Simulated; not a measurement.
Energy of hypothetical Te with double-hcp stacking (space group No. 194) less that of trigonal Te, by level of theory

No measured value is used here. The hypothetical cell keeps the double-hcp stacking order but relaxes far from close packing: its layers lie much closer together, and each atom has six near neighbours, all in the layers above and below.

```csv
level (code),value (meV/atom)
PBE,(withheld)
PBEsol,98
PBE-D3(BJ),99
```

**Question.** What belongs in the gaps?

**Answer.** 
- PBE, value (meV/atom): 131

Each level is taken at its own relaxed cell. The program's density-functional and Hartree–Fock values are scalar-relativistic unless marked +SOC, with PAW data made under PBE.
